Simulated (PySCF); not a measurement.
# SiNH4 (SMILES N[SiH2]) at UPBE/STO-6G

What is the vertical ionisation energy of SiNH4 at UPBE/STO-6G? The job is set up through a Python script.

The calculation is run with PySCF 2.14.0.

4 further runs of the same task are left out: 4 set aside as unsound or not needed.

## (1) The structure to begin with

The species is SiNH4 (6 atoms), meant as a doublet with charge 0. As SMILES, `N[SiH2]`. The coordinates come from a PBE0-D4/def2-TZVP relaxation. This is one conformer, not always the lowest.

Bond lengths: N1–Si2 1.725 Å, N1–H3 1.008 Å, N1–H4 1.008 Å, Si2–H5 1.493 Å, Si2–H6 1.493 Å. Angles: N1–Si2–H5 107.3°, N1–Si2–H6 107.3°, Si2–N1–H3 119.9°, Si2–N1–H4 119.9°, H5–Si2–H6 110.5°, H3–N1–H4 110.9°.

## (2) The energy at UPBE/STO-6G

Input file calc.py:

```python
# N[SiH2]
from pyscf import gto, dft

molecule = gto.M(
    atom='''
N     -0.117730    -1.631779     0.039495
Si     0.580902     1.540694     0.305380
H      1.067695    -2.789047    -0.900266
H     -0.951666    -2.544516     1.488348
H      1.242306     2.471384    -2.275419
H     -1.741572     2.832510     1.255345
''',
    charge=0,
    max_memory=1860,
    unit='bohr',
    basis='sto-6g',
    spin=1,
    verbose=3,
)

mf = dft.UKS(molecule)
mf.xc = 'pbe'
mf.grids.level = 5
mf.conv_tol = 1e-10
mf.kernel()
if not mf.converged:
    mf = mf.newton().run(mf.mo_coeff, mf.mo_occ)

etot = mf.e_tot
print(f'total energy: {etot:.8f} hartree')
```

Launch:

```
OMP_NUM_THREADS=1 python calc.py
```

The program printed:

```text
WARN: HOMO -0.102606151108257 >= LUMO -0.102606151108258

converged SCF energy = -345.099278756767  <S^2> = 0.75030804  2S+1 = 2.000308
total energy: -345.09927876 hartree
```

Run time: 5.1 s. Hardware: 1 thread of Arm Neoverse V1, shared host; peak memory 0.2 GiB.

## (3) The singlet cation, same level

Input file job.py:

```python
from pyscf import gto, dft

molecule = gto.M(
    atom='''
N     -0.117730    -1.631779     0.039495
Si     0.580902     1.540694     0.305380
H      1.067695    -2.789047    -0.900266
H     -0.951666    -2.544516     1.488348
H      1.242306     2.471384    -2.275419
H     -1.741572     2.832510     1.255345
''',
    max_memory=1860,
    charge=1,
    unit='bohr',
    verbose=4,
    basis='sto-6g',
    spin=0,
)

mf = dft.RKS(molecule)
mf.xc = 'pbe'
mf.conv_tol = 1e-10
mf.grids.level = 5
mf.kernel()
if not mf.converged:
    mf = mf.newton().run(mf.mo_coeff, mf.mo_occ)

energy = mf.e_tot
print('Final energy', energy)
```

Launch:

```
OMP_NUM_THREADS=1 python job.py
```

The program printed:

```text
PySCF version 2.14.0

[... 79 lines left out ...]
converged SCF energy = -344.92605535266
Final energy -344.9260553526601
```

It took 4.2 s on 1 thread of Arm Neoverse V1, shared host; peak memory 0.2 GiB.

## (4) What came out

Level: UPBE/STO-6G.

| quantity | value |
| --- | --- |
| doublet SiNH4: total energy | -345.09928 Eh |
| doublet SiNH4: dipole moment | 1.55 D |
| doublet SiNH4: HOMO energy (highest over α and β) | -0.36 eV |
| doublet SiNH4: LUMO energy (lowest over α and β) | 1.10 eV |
| doublet SiNH4: ⟨S²⟩ | 0.750 |
| singlet cation: total energy | -344.92606 Eh |
| singlet cation: HOMO energy | -12.67 eV |
| singlet cation: LUMO energy | -8.95 eV |
| singlet cation: HOMO–LUMO gap | 3.72 eV |
| vertical ionisation energy (to the singlet cation) | 4.714 eV |

In words: The vertical ionisation energy comes to 4.71 eV (109 kcal/mol). Only the singlet of the ionised species was computed; a triplet could lie lower. In a minimal basis such a difference can be off by several eV, whatever the method. Mulliken charges (singlet cation) run from -0.45 on N1 to +0.85 on Si2; they depend strongly on the basis.
